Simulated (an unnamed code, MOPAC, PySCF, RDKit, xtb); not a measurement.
H2O (SMILES O) and CH5N (SMILES CN) are pulled apart as rigid monomers along the line of their centres of mass, from the B3LYP-D3(BJ)/def2-TZVP minimum. Starting geometry (charge 0, multiplicity 1):
```xyz
10

O      0.0363     0.4871     0.4608
H     -0.3013     0.5275     1.3802
H     -0.5208    -0.1525     0.0081
C      0.3512    -0.3833     3.8232
N     -0.5836     0.6038     3.2717
H      1.3349    -0.2235     3.3823
H      0.0244    -1.3830     3.5359
H      0.4481    -0.3528     4.9143
H     -0.3037     1.5452     3.5220
H     -1.5180     0.4652     3.6374
```

Interaction energies with rigid monomers; basis-set methods are counterpoise corrected unless marked otherwise.

Rows in STO-3G carry no dispersion term and start afresh at each structure. The state that PM7 reach isn't checked; PM7 holds dispersion and hydrogen-bond terms.

Run with the unnamed code (Gaussian basis) for Hartree–Fock, density functionals and correlated methods; MOPAC for PM7 (differences of heats of formation); PySCF for STO-3G rows, the dispersion terms; RDKit for the force fields; xtb for the GFN methods.

| H2···N5 (Å) | UFF (kcal/mol) | PM7 (kcal/mol) | GFN2-xTB (kcal/mol) | HF/STO-3G (no counterpoise) (kcal/mol) | PBE-D3(BJ)/def2-TZVPPD (kcal/mol) |
|---|---|---|---|---|---|
| 1.73 | 107.35 | -4.90 | -4.93 | -4.50 | -7.62 |
| 1.91 | 29.51 | -6.66 | -5.40 | -5.53 | -8.29 |
| 2.20 | [?] | -6.77 | -4.50 | -4.61 | -7.27 |
| 2.67 | -0.24 | -5.05 | -2.84 | [?] | -4.71 |
| 3.43 | -0.25 | -2.97 | -1.45 | -1.04 | -2.11 |

Fill in the missing entries.


- 2.20, UFF (kcal/mol): 4.43
- 2.67, HF/STO-3G (no counterpoise) (kcal/mol): -2.50

The unnamed code is a first-principles code.
